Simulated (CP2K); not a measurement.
**C6H12 (trans-3-Methyl-2-pentene) at PM6**

Aim: the vertical electron affinity of C6H12 (trans-3-Methyl-2-pentene) at PM6, from 2 runs. 

The calculation is run with CP2K 2026.2.

4 further runs of the same task are left out: 1 that didn't finish, 3 set aside as unsound or not needed.

### Step 1. The system as given

C6H12: 18 atoms, total charge 0, spin state singlet. As SMILES, `C/C=C(\C)CC`. Geometry: relaxed at GFN2-xTB. This is one conformer, not always the lowest.

Some bond lengths: C1–C2 1.497 Å, C2–C3 1.328 Å, C3–C4 1.502 Å, C3–C5 1.503 Å, C5–C6 1.530 Å, C1–H7 1.091 Å, C1–H8 1.089 Å, C1–H9 1.087 Å, C2–H10 1.081 Å, C4–H11 1.086 Å, C4–H12 1.090 Å, C4–H13 1.089 Å, C5–H14 1.093 Å, C5–H15 1.092 Å, C6–H16 1.088 Å, C6–H17 1.088 Å. Some angles: C1–C2–C3 124.3°, C2–C3–C4 121.7°, C2–C3–C5 121.7°, C4–C3–C5 116.6°, C3–C5–C6 111.3°, C1–C2–H10 116.3°, C3–C2–H10 119.4°, C2–C1–H7 110.5°, C2–C1–H8 110.9°, C2–C1–H9 110.9°.

### Step 2. Energy and gradient at PM6

Contents of mol.inp:

```
&GLOBAL
   PROJECT_NAME mol
   RUN_TYPE ENERGY_FORCE
   PRINT_LEVEL MEDIUM
&END GLOBAL

&FORCE_EVAL
   METHOD QUICKSTEP
   &DFT
      &QS
         METHOD PM6
         EPS_DEFAULT 1.0E-10
         &SE
            &COULOMB
               CUTOFF [angstrom] 50
               RC_RANGE [angstrom] 0
            &END COULOMB
            &EXCHANGE
               CUTOFF [angstrom] 50
               RC_RANGE [angstrom] 0
            &END EXCHANGE
         &END SE
      &END QS
      &POISSON
         PERIODIC NONE
         POISSON_SOLVER ANALYTIC
      &END POISSON
      &SCF
         SCF_GUESS ATOMIC
         EPS_SCF 1.0E-06
         MAX_SCF 150
         &DIAGONALIZATION
            ALGORITHM STANDARD
         &END DIAGONALIZATION
         &MIXING
            METHOD DIRECT_P_MIXING
            ALPHA 0.4
         &END MIXING
      &END SCF
      &PRINT
         &MOMENTS
            PERIODIC F
            REFERENCE COM
            MAX_MOMENT 1
         &END MOMENTS
         &MO ON
            ENERGIES T
            OCCUPATION_NUMBERS T
            NDIGITS 6
            &EACH
               QS_SCF 0
            &END EACH
            ADD_LAST NUMERIC
         &END MO
         &HIRSHFELD OFF
         &END HIRSHFELD
      &END PRINT
   &END DFT
   &SUBSYS
      &CELL
         ABC 14.2 11.8 11.8
         PERIODIC NONE
      &END CELL
      &COORD
         C      9.397925     6.239525     7.152725
         C      8.190625     6.734505     6.419375
         C      7.377465     5.961465     5.708765
         C      7.604475     4.481965     5.584175
         C      6.169615     6.518065     5.007605
         C      4.879855     6.135325     5.735735
         H     10.184685     5.959785     6.450245
         H      9.159195     5.356295     7.744125
         H      9.790125     7.006225     7.815285
         H      7.998425     7.796975     6.476635
         H      6.850175     4.022025     4.952065
         H      7.575225     4.003025     6.562405
         H      8.584755     4.283365     5.152345
         H      6.132305     6.134235     3.984715
         H      6.241335     7.606155     4.957695
         H      4.015315     6.545815     5.218625
         H      4.894655     6.525035     6.751315
         H      4.769575     5.054815     5.785895
      &END COORD
   &END SUBSYS
   &PRINT
      &FORCES ON
      &END FORCES
   &END PRINT
&END FORCE_EVAL
```

On the command line:

```
$ OMP_NUM_THREADS=1 cp2k.psmp -i mol.inp > mol.out 2>&1
```

What it wrote:

```text
CP2K| version string:                                       CP2K version 2026.2
[...]
 GLOBAL| Method name                                                        CP2K
[...]
 GLOBAL| Run type                                                   ENERGY_FORCE
[...]
                             - Atoms:                                         18
[...]
                             - Spherical basis functions:                     36
[...]
 Number of electrons:                                                         36
[...]
     1 P_Mix/Diag. 0.40E+00    0.0     0.83878066       -21.7592852082 -2.18E+01
[...]
    17 DIIS/Diag.  0.80E-07    0.0     0.00000019       -33.0154372334 -2.17E-12
  *** SCF run converged in    17 steps ***
  Core-core repulsion energy [eV]:                           3276.48273518993255
  Core Hamiltonian energy [eV]:                             -1422.75990865645622
  Two-electron integral energy [eV]:                        -5504.23712456650628
  Electronic energy [eV]:                                   -4174.87847093970959
  Total energy [eV]:                                         -898.39573574977692
  Atomic reference energy [eV]:                               897.74819967889891
  Heat of formation [kcal/mol]:                               -14.93253771846576
[...]
 SE_DIPOLE| Moment [Debye]          0.12671358       0.48920868       0.10304273
 SE_DIPOLE| Derivative [a.u.]       0.00000000       0.00000000       0.00000000
 ENERGY| Total FORCE_EVAL ( QS ) energy [hartree]            -33.015437233388610
 FORCES| Atomic forces [hartree/bohr]
 FORCES|   Atom     x               y               z               |f|
 FORCES|      1 -6.86120927E-03  4.03478333E-03 -4.99611998E-03   9.39770632E-03
 FORCES|      2  1.11291001E-02  9.26190914E-03  7.80722054E-03   1.64496967E-02
 FORCES|      3 -6.23959204E-03 -1.68883867E-02 -4.81249725E-03   1.86362615E-02
 FORCES|      4 -2.49719306E-03  7.16554085E-03 -1.55245506E-03   7.74538996E-03
 FORCES|      5 -9.01721505E-04 -4.73129149E-03  5.34905370E-03   7.19795779E-03
 FORCES|      6  3.45572288E-03  1.74557603E-03 -2.13437357E-03   4.42092827E-03
 FORCES|      7  3.74949819E-03 -8.93329959E-04 -2.05485640E-03   4.36797549E-03
 FORCES|      8  2.56092869E-04 -3.45986114E-03  3.91118081E-03   5.22815053E-03
 FORCES|      9  2.99821464E-03  2.36345397E-03  3.86784066E-03   5.43464784E-03
 FORCES|     10  2.12107066E-03  5.40567487E-03  3.15824470E-03   6.61020205E-03
 FORCES|     11 -2.51502687E-03 -5.10251671E-03 -2.63878505E-03   6.27090293E-03
 FORCES|     12 -7.27037298E-04 -2.91756004E-03  3.65557396E-03   4.73328225E-03
 FORCES|     13  3.92316320E-03 -2.19290988E-03 -2.36036115E-03   5.07655080E-03
[...]
```

Wall time 0.26 s (1 thread of Arm Neoverse V1, shared host).

### Step 3. The doublet anion, same level

Contents of gas.inp:

```
&force_eval
  method Quickstep
  &dft
    charge -1
    multiplicity 2
    uks T
    &qs
      method PM6
      eps_default 1.0E-10
      &se
        &coulomb
          cutoff [angstrom] 50
          rc_range [angstrom] 0
        &end
        &exchange
          cutoff [angstrom] 50
          rc_range [angstrom] 0
        &end
      &end
    &end
    &poisson
      periodic NONE
      poisson_solver ANALYTIC
    &end
    &scf
      scf_guess ATOMIC
      eps_scf 1.0E-06
      max_scf 80
      added_mos 4
      &diagonalization
        algorithm STANDARD
      &end
      &mixing
        method DIRECT_P_MIXING
        alpha 0.4
      &end
    &end
    &print
      &moments
        periodic F
        reference COM
        max_moment 1
      &end
      &mo ON
        energies T
        occupation_numbers T
        ndigits 6
        &each
          qs_scf 0
        &end
        add_last NUMERIC
      &end
      &hirshfeld OFF
      &end
    &end
  &end
  &subsys
    &cell
      abc 14.2 11.8 11.8
      periodic NONE
    &end
    &coord
      C      9.397925     6.239525     7.152725
      C      8.190625     6.734505     6.419375
      C      7.377465     5.961465     5.708765
      C      7.604475     4.481965     5.584175
      C      6.169615     6.518065     5.007605
      C      4.879855     6.135325     5.735735
      H     10.184685     5.959785     6.450245
      H      9.159195     5.356295     7.744125
      H      9.790125     7.006225     7.815285
      H      7.998425     7.796975     6.476635
      H      6.850175     4.022025     4.952065
      H      7.575225     4.003025     6.562405
      H      8.584755     4.283365     5.152345
      H      6.132305     6.134235     3.984715
      H      6.241335     7.606155     4.957695
      H      4.015315     6.545815     5.218625
      H      4.894655     6.525035     6.751315
      H      4.769575     5.054815     5.785895
    &end
  &end
  &print
    &forces ON
    &end
  &end
&end

&global
  project_name gas
  run_type ENERGY_FORCE
  print_level MEDIUM
&end
```

On the command line:

```
$ OMP_NUM_THREADS=1 cp2k.psmp gas.inp > gas.out
```

What it wrote:

```text
CP2K| version string:                                       CP2K version 2026.2
[...]
 GLOBAL| Method name                                                        CP2K
[...]
 GLOBAL| Run type                                                   ENERGY_FORCE
[...]
                             - Atoms:                                         18
[...]
                             - Spherical basis functions:                     36
[...]
 Number of electrons:                                                         19
[...]
     1 P_Mix/Diag. 0.40E+00    0.0     0.42274102       -21.8941111144 -2.19E+01
[...]
    17 DIIS/Diag.  0.14E-06    0.0     0.00000030       -32.9765398181 -4.95E-12
  *** SCF run converged in    17 steps ***
  Core-core repulsion energy [eV]:                           3276.48273518993255
  Core Hamiltonian energy [eV]:                             -1440.53482897034678
  Two-electron integral energy [eV]:                        -5466.57037894312998
  Electronic energy [eV]:                                   -4173.82001844191200
  Total energy [eV]:                                         -897.33728325197944
  Atomic reference energy [eV]:                               897.74819967889891
  Heat of formation [kcal/mol]:                                 9.47595866866808
[...]
 SE_DIPOLE| Moment [Debye]          2.00904193       1.38846170       0.44844751
 SE_DIPOLE| Derivative [a.u.]       0.00000000       0.00000000       0.00000000
 ENERGY| Total FORCE_EVAL ( QS ) energy [hartree]            -32.976539818124635
 FORCES| Atomic forces [hartree/bohr]
 FORCES|   Atom     x               y               z               |f|
 FORCES|      1 -1.75733247E-03  3.26981461E-03 -1.93704169E-03   4.18712736E-03
 FORCES|      2  4.66008426E-02  5.37829335E-02  4.26117391E-02   8.29457822E-02
 FORCES|      3 -4.51702484E-02 -4.61325745E-02 -4.23551225E-02   7.72173696E-02
 FORCES|      4 -3.03099927E-03 -7.60912237E-04 -2.95727662E-03   4.30249103E-03
 FORCES|      5  1.06452719E-02 -7.65569074E-03  5.88479597E-03   1.43722732E-02
 FORCES|      6 -1.30257594E-02  1.95471279E-03 -2.06493130E-03   1.33324885E-02
 FORCES|      7  2.70485929E-03 -9.10493610E-04 -1.82692630E-03   3.38864606E-03
 FORCES|      8 -5.99063049E-04 -2.37535940E-03  2.51634140E-03   3.51186317E-03
 FORCES|      9  1.76993131E-03  1.71738401E-03  2.73516975E-03   3.68282748E-03
 FORCES|     10  3.30715984E-03 -1.87659071E-03  2.29638011E-03   4.44210092E-03
 FORCES|     11 -1.66861934E-03 -3.35295464E-03 -1.78393053E-03   4.14837359E-03
 FORCES|     12 -6.93475260E-04 -1.28751762E-03  2.86962310E-03   3.22076796E-03
 FORCES|     13  2.93437807E-03 -5.99325606E-04 -1.61216031E-03   3.40129780E-03
[...]
```

It took 0.3 s on 1 thread of Arm Neoverse V1, shared host.

### Step 4. Outcome

At PM6:

| quantity | value |
| --- | --- |
| singlet C6H12: total energy | -33.01544 Eh |
| singlet C6H12: dipole moment | 0.52 D |
| singlet C6H12: HOMO energy | -9.22 eV |
| singlet C6H12: heat of formation at this unrelaxed shape | -14.9 kcal/mol |
| singlet C6H12: largest force on an atom | 0.958 eV/Å |
| doublet anion: total energy | -32.97654 Eh |
| doublet anion: HOMO energy (highest over α and β) | 0.51 eV |
| doublet anion: LUMO energy (lowest over α and β) | 9.03 eV |
| doublet anion: heat of formation at this unrelaxed shape | 9.5 kcal/mol |
| doublet anion: largest force on an atom | 4.265 eV/Å |
| vertical electron affinity (to the doublet anion) | -1.058 eV |

In words: The anion lies 1.06 eV (102 kJ/mol) above the neutral: the electron isn't bound at this level. The largest force (singlet C6H12) is 0.96 eV/Å: the shape isn't a stationary point for this species at this level. The HOMO (doublet anion) lies at positive energy, 0.51 eV: the electron is unbound at this level or held by a compact basis; values depend on the basis.
